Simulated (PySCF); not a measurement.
Species: C3H3O (doublet state).
Geometry (PBE0-D3(BJ)/def2-SVP, Å), atoms numbered from 1 in this order:
```
atom  x, y, z in Å
C1     1.243   -0.205   -0.052
C2    -0.023    0.031    0.124
C3    -1.389    0.269    0.322
O4    -2.068    1.006   -0.394
H5     2.015    0.417    0.421
H6     1.591   -1.029   -0.690
H7    -1.837   -0.266    1.193
```

The hyperfine couplings belong to this conformer and change with its torsions.

The species is `C=[C]C=O` [radical].

Level of theory: UHF, IGLO-III on C O, pcH-1 on H, non-relativistic, mean-field spin-orbit, GIAO (PySCF). Geometry: PBE0-D3(BJ)/def2-SVP; no solvent, vibrations or thermal averaging.

Output of the driver script (its header reads UKS for Hartree–Fock too). Atoms in this output count from 0.

```
UKS, final grid
  cycle   1  E = -190.01258086  |g| = 5.48e-01
  cycle   2  E = -190.08439236  |g| = 4.93e-01
  cycle   3  E = -190.17374071  |g| = 6.68e-02
  cycle   4  E = -190.18079947  |g| = 3.98e-02
  cycle   5  E = -190.18405414  |g| = 3.01e-02
  cycle   6  E = -190.18755705  |g| = 2.28e-02
  cycle   7  E = -190.19014953  |g| = 1.59e-02
  cycle   8  E = -190.19175385  |g| = 9.60e-03
  cycle   9  E = -190.19237574  |g| = 6.17e-03
  cycle  10  E = -190.19259727  |g| = 5.01e-03
  cycle  11  E = -190.19278265  |g| = 3.87e-03
  cycle  12  E = -190.19294505  |g| = 2.06e-03
  cycle  13  E = -190.19298628  |g| = 6.28e-04
  cycle  14  E = -190.19298737  |g| = 3.25e-04
  cycle  15  E = -190.19298768  |g| = 1.43e-04
  cycle  16  E = -190.19298771  |g| = 6.32e-05
  cycle  17  E = -190.19298772  |g| = 2.11e-05
  cycle  18  E = -190.19298772  |g| = 9.80e-06
  cycle  19  E = -190.19298772  |g| = 4.02e-06
E = -190.19298772 Eh   <S^2> = 1.0711 (exact 0.7500)
g shifts (ppm)      1          2          3
  rmc          -244       -244       -244
  gc             -6         50         39
  oz_so        -224       3045      10129
  total        -473       2851       9925
hyperfine (MHz)  atom isotope    a_iso     a_fc   dipolar eigenvalues
    0   13C    -164.59    -164.59    -61.73     26.17     35.56
    1   13C     217.60     217.60    -99.10      4.15     94.95
    2   13C    -178.26    -178.26    -62.46     24.44     38.02
    3   17O    -104.14    -104.14   -173.04     83.87     89.17
    4    1H     176.33     176.33    -18.14     -2.30     20.45
    5    1H     176.75     176.75    -18.13     -2.29     20.42
    6    1H      62.05      62.05    -11.48     -5.94     17.42
```

The SCF converged. Why should these EPR parameters still be doubted?

⟨S²⟩ = 1.071 is 43 % above the exact 0.750: the determinant holds components of higher spin, so its spin density, and the couplings taken from it, aren't those of a pure doublet state. Most negative Mulliken spin populations: C1 (-0.69) and C3 (-0.60), with atoms counted from 1. At the same geometry and basis B3LYP gives ⟨S²⟩ = 0.768, g_iso = 2.0052 (here 2.0064) and a(13C, atom 1 as the log counts) = 53.6 MHz (here 217.6, class means).

Of two timed runs behind this (inputs of 7 atoms), the shorter took 12 s of wall time and the longer 22 s, on one thread (processor not recorded).
